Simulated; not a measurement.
A run for the program: R-wB97X-V/def2-TZVPPD on CHN (SMILES C#N) with ghost functions, monomers drawn apart or pushed together. Files ending in .json are basis or fitting sets from the Basis Set Exchange.

Input:
```yaml
crystal:
  periodic: [false, false, false]
  atoms:
    - {symbol: C, position_ang: [1.20651006, -0.63212794, 4.81173681]}
    - {symbol: N, position_ang: [0.88467044, -0.39965168, 3.74295501]}
    - {symbol: H, position_ang: [1.50801600, -0.84956398, 5.81273562]}
basis:
  gaussian:
    orbitals: def2-TZVPPD.json
    ghost_atoms:
      - {symbol: Al, position_ang: [-0.16156664, 0.36406354, 0.26279560]}
      - {symbol: H, position_ang: [1.25364788, 0.82433566, -0.29958177]}
      - {symbol: H, position_ang: [-1.23650146, 1.48888221, 0.59489616]}
      - {symbol: H, position_ang: [-0.69082091, -1.08214948, -0.13618389]}
hamiltonian:
  xc: {name: wB97X-V}
scf: {lower_state_search: off}
```

Program output:

```
WARN dft: RAYON_NUM_THREADS=2 ignored (pool sized by the plan → 2); use --threads N
Functional definition: wB97X-V
these checks for a lower state are left out or cut short: stability, starts, cluster_reference, orbital_swaps, neighbouring_geometries, increment
integrals: 0.10 GiB planned
865 factors; their error is unknown
integrals: 0.14 GiB planned
271 factors; integrals over basis functions are off by at most 5.6e-5 eV
mean field: 0.84 GiB planned
mean field evaluation 1: about -2539.7424 eV, gradient 3.6e1 eV
mean field evaluation 2: about -2538.5619 eV, gradient 4.4e1 eV
mean field evaluation 4: about -2542.3580 eV, gradient 1.1e0 eV
mean field evaluation 8: about -2542.3635 eV, gradient 2.6e-1 eV
mean field -2542.36354694 eV, -93.4301370742 hartree, gradient 7.2e-6 eV, S^2 0.000000; 0 other end points of the search recorded, 0 dependent functions left out
reference -2542.36354536 eV, -93.4301370161 hartree; 7, 7 occupied and 183, 183 virtual orbitals, 865 factors
Total energy: -2542.36354536 eV, -93.4301370161 hartree
Checks for a lower state left out: stability, starts, cluster_reference, orbital_swaps, neighbouring_geometries, increment
```

The calculation finished and met its thresholds.

Cost: very roughly 5 core-seconds.
